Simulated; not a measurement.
## A geometry optimisation of C3H5Cl+ with B3LYP-D3(BJ)/def2-SVP

The starting geometry of this gas-phase doublet was optimised with GFN2-xTB.

```xyz
9

C    -0.1753    1.0045   -1.6886
C     1.1622    0.4624   -1.1107
C    -0.0631    0.8680   -0.2437
Cl    1.5115   -1.1827   -1.2930
H    -0.8013    0.3145   -2.2383
H    -0.0467    1.9727   -2.1625
H     2.0261    1.1198   -1.1154
H    -0.6073    0.0787    0.2571
H     0.1504    1.7327    0.3769
```

Task: Predict what it relaxes into with B3LYP-D3(BJ)/def2-SVP.

Result: It keeps its links, though one stretches towards breaking. Distances that change by over a tenth: C2–C3 (1.55 → 1.80 Å).

The energy falls by 0.18 eV over 21 steps:

```json
{"step": "1", "E − E(last) (eV)": "0.176"}
{"step": "3", "E − E(last) (eV)": "0.041"}
{"step": "5", "E − E(last) (eV)": "0.036"}
{"step": "8", "E − E(last) (eV)": "0.035"}
{"step": "10", "E − E(last) (eV)": "0.035"}
{"step": "12", "E − E(last) (eV)": "0.032"}
{"step": "14", "E − E(last) (eV)": "0.020"}
{"step": "17", "E − E(last) (eV)": "0.001"}
{"step": "19", "E − E(last) (eV)": "0.000"}
{"step": "21", "E − E(last) (eV)": "0.000"}
```

Final geometry (Å):

```xyz
9

C    -0.1449    0.9938   -1.6795
C     1.1961    0.4418   -1.2660
C    -0.1834    0.9270   -0.2209
Cl    1.5355   -1.1976   -1.2865
H    -0.7765    0.2840   -2.2258
H    -0.0489    1.9946   -2.1239
H     2.0556    1.1011   -1.1026
H    -0.6289    0.0637    0.2837
H     0.1518    1.7621    0.4033
```

The end wasn't checked by frequencies. Open shells are spin-unrestricted. Run with an electronic-structure code, 3.5 min on 2 threads of AMD EPYC (Zen 3), on a shared host.
